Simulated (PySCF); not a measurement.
2-Oxetanone, 4-methylene-, C4H4O2, SMILES C=C1CC(=O)O1, point group Cs.

Force field and properties: PBE0/pcSseg-1 (PySCF, grid level 1). Vibrational terms come from second-order perturbation theory with semi-diagonal cubic constants, by steps of ±0.6 along the normal coordinates of each isotopologue. The parent has the commonest isotopes.

Equilibrium geometry (Å):

| atom | x | y | z |
| --- | --- | --- | --- |
| C1 | -1.7721 | -0.1430 | 0.2363 |
| C2 | -0.4561 | -0.1825 | 0.1938 |
| C3 | 0.7172 | 0.7293 | -0.0123 |
| C4 | 1.4998 | -0.5588 | 0.1831 |
| O5 | 2.6207 | -0.9320 | 0.2028 |
| O6 | 0.3534 | -1.3116 | 0.3633 |
| H7 | -2.2916 | 0.7980 | 0.0894 |
| H8 | -2.3493 | -1.0445 | 0.4170 |
| H9 | 0.8911 | 1.4856 | 0.7594 |
| H10 | 0.8225 | 1.1782 | -1.0046 |

An isotope shift is δ(isotopologue) − δ(parent), that is, the negative of the change in the averaged GIAO shielding; n counts bonds from the nearest label (0: the labelled atom itself). These are computed values; those of heavy atoms are rounded to 5 ppb, about the numerical noise. One-bond deuterium shifts of ¹³C at such levels come out too large, by a quarter to a half.

Problem. What isotope shifts arise with ²H at 9?

Solution. 
| nucleus | n | 0 K (ppb) | 100 K (ppb) |
| --- | --- | --- | --- |
| H9 | 0 | -118 | -117 |
| C3 | 1 | -225 | -220 |
| C2 | 2 | -35 | -35 |
| C4 | 2 | 15 | 15 |
| H10 | 2 | -14 | -14 |
| C1 | 3 | 30 | 30 |
| O5 | 3 | 250 | 245 |
| O6 | 3 | 330 | 325 |
| H7 | 4 | 0 | 0 |
| H8 | 4 | 1 | 1 |

A mode lies under 250 cm⁻¹, where this perturbation treatment is rough.

Timing: the PySCF run behind this (10 atoms in its input) took 16 min of wall time on one thread of Intel Xeon Platinum 8488C, with a peak memory of 0.66 GiB. The host was shared with other jobs, which can slow a run.
